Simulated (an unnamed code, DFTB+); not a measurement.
## Strength of the C–O bond: C2H6O → CH3O + CH3

Species: C2H6O (dimethyl ether) `COC`, singlet; CH3O `C[O]`, doublet; CH3 (methyl radical) `[CH3]`, doublet. 

Shapes, held fixed at every level: PBE0-D4/def2-TZVP. Programs: unnamed code, DFTB+ 25.1. The zero-point and thermal change to 298 K, harmonic and unscaled (PBE0-D4/def2-TZVP), is -28.7 kJ/mol.

| level | kind | ΔH(298 K) (kJ/mol) | less CCSD(T)/CBS estimate | core time (sum over the molecules) |
| --- | --- | --- | --- | --- |
| DFTB2 | semi-empirical | +395.2 | +42.1 | – |
| HF/def2-TZVPP | Hartree–Fock | +189.6 | -163.5 | – |
| SPW92/def2-TZVPP | LDA | +422.6 | +69.5 | 4.8 s |
| PBE-D4/def2-TZVPP | GGA | +340.0 | -13.1 | 9.5 s |
| B3LYP-D4/def2-TZVPP | global hybrid | +323.2 | -29.9 | 12 s |
| r2SCAN0-D4/def2-TZVPP | global hybrid | +306.2 | -46.9 | 20 s |
| wB97M-V/def2-TZVPP | range-separated hybrid | +345.0 | -8.1 | 40 s |
| CCSD/def2-SVP | coupled cluster or CI | +329.1 | -24.0 | – |
| CCSD(T)/CBS estimate | coupled cluster or CI | +353.1 | 0.0 | 2.5 min |

The highest level, CCSD(T)/CBS estimate, gives ΔH(298 K) = +353.1 kJ/mol; the levels span +189.6 to +422.6. The column of differences is taken from that level and isn't an error. Hartree–Fock misses the correlation of the pair that is broken and comes out low. No measured value is set beside it here. Open shells run unrestricted. The CBS estimate extrapolates MP2 from def2-TZVPP and def2-QZVPP and adds CCSD(T) − MP2 in the triple-zeta set, cores frozen. Core time is wall time times threads, on shared x86 and Arm servers, and rough.

Time and hardware: various Arm Neoverse and Intel Xeon processors (where recorded). For example: PBE0-D4/def2-TZVP vibrational analysis in the unnamed code (3 runs, 4 to 9 atoms), 3.1 to 36 s each on 2 to 4 threads. Some hosts were shared with other jobs. The unnamed code was a development build.
